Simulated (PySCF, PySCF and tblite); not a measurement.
A run on one conformer of 1,3,5-Trioxane, C3H6O3, numbered as in [CH2:1]1[O:2][CH2:3][O:4][CH2:5][O:6]1, from an ensemble study. The sound level was PBE0/pcSseg-1 on PBE0-D3(BJ)/def2-SVP geometries.

Input:

```
{"job": {"xc": "PBE0", "basis": "pcSseg-1", "scf": {"max_cycle": 76}, "kind": "nmr", "pop": false}, "charge": -2, "multiplicity": 1}
C     -0.193550     1.302264     0.098916
O     -1.257948     0.475497     0.454179
C     -1.036382    -0.817950    -0.015533
O      0.170162    -1.334054     0.454104
C      1.221672    -0.491171     0.098632
O      1.021094     0.805694     0.568665
H     -0.152192     1.402217    -1.011412
H     -0.358888     2.285272     0.557591
H     -1.033190    -0.815347    -1.131134
H     -1.847271    -1.457842     0.354735
H      2.139330    -0.880997     0.556939
H      1.328361    -0.474268    -1.011708
```

Command: OMP_NUM_THREADS=1 python ens_run.py task.json out

Output:

```
final grid: 99480 points
cycle   1  E = -342.6174694759  dE =  1.552e+00  |g| = 8.600e-01  |ddm| = 1.058e+01
cycle   2  E = -342.5551887913  dE =  6.228e-02  |g| = 1.112e+00  |ddm| = 6.781e+00
cycle   3  E = -342.7663125145  dE = -2.111e-01  |g| = 7.798e-02  |ddm| = 1.397e+00
cycle   4  E = -342.7673432679  dE = -1.031e-03  |g| = 3.361e-02  |ddm| = 8.943e-01
cycle   5  E = -342.7676914369  dE = -3.482e-04  |g| = 1.436e-02  |ddm| = 6.446e-01
cycle   6  E = -342.7677512314  dE = -5.979e-05  |g| = 1.643e-03  |ddm| = 1.375e-01
cycle   7  E = -342.7677493535  dE =  1.878e-06  |g| = 2.623e-03  |ddm| = 7.641e-02
cycle   8  E = -342.7677523115  dE = -2.958e-06  |g| = 3.509e-04  |ddm| = 5.401e-02
cycle   9  E = -342.7677523517  dE = -4.017e-08  |g| = 7.853e-05  |ddm| = 3.003e-03
cycle  10  E = -342.7677523533  dE = -1.651e-09  |g| = 3.124e-05  |ddm| = 6.735e-04
cycle  11  E = -342.7677523534  dE = -6.685e-11  |g| = 2.680e-05  |ddm| = 9.614e-04
converged SCF energy = -342.7677523534

GIAO shielding tensors (ppm)
atom      isotropic    diamagn.    paramagn.     s11        s22        s33       span
  0 C       93.794     240.528    -146.734     68.702     79.306    133.374     64.671
  1 O      230.438     400.037    -169.599    188.434    202.283    300.598    112.164
  2 C       93.712     240.543    -146.830     68.673     79.286    133.178     64.505
  3 O      230.437     400.036    -169.599    188.432    202.259    300.620    112.188
  4 C       93.768     240.531    -146.763     68.687     79.295    133.323     64.636
  5 O      230.487     400.038    -169.551    188.488    202.304    300.670    112.182
  6 H       23.153      31.542      -8.389     20.310     22.514     26.637      6.327
  7 H       23.210      27.529      -4.319     17.783     18.759     33.087     15.304
  8 H       23.154      31.543      -8.389     20.295     22.527     26.639      6.344
  9 H       23.232      27.529      -4.296     17.812     18.791     33.095     15.283
 10 H       23.218      27.529      -4.311     17.794     18.771     33.089     15.295
 11 H       23.155      31.543      -8.388     20.305     22.522     26.639      6.334
```

Q: What is wrong with this calculation, and what did it do to the result?

A: The setting at fault: wrong charge. The calculation finished and met its thresholds. Shieldings averaged over the conformers (ppm), as run and sound:
```tsv
atoms	as run	sound
C1/C3/C5	113.3	90.4
O2/O4/O6	238.2	233.6
H1/H3/H5	25.9	26.4
```

Timing (inputs of 12 atoms), on one thread of Arm Neoverse V1: PBE0/pcSseg-1 NMR shielding in PySCF, 9.2 s. The hosts were shared with other jobs, which can slow a run.
